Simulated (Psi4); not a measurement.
Pair of molecules, SMILES C with SMILES C=C (the first has 5 atoms); geometry from B3LYP-D3(BJ)/def2-TZVP, rigid monomers moved along the line of their centres of mass till H2···C6 is 4.14 Å.
(charge 0, multiplicity 1):
```xyz
11

C      0.011    -0.014    -0.449
H      0.575     0.141     0.469
H      0.588     0.348    -1.300
H     -0.193    -1.077    -0.575
H     -0.931     0.531    -0.392
C     -0.527     0.027     4.454
C      0.499     0.012     5.292
H     -0.917    -0.883     4.014
H     -1.018     0.949     4.170
H      0.890     0.922     5.731
H      0.990    -0.911     5.575
```

Level of theory: SAPT0/jun-cc-pV(D+d)Z run with Psi4 1.11.

### Question
Which attractive term is largest, and how does the interaction split up?

### Answer
electrostatics -1.5, exchange 1.1, induction -0.2, dispersion -5.6, total -6.2 meV; the largest attraction is dispersion.
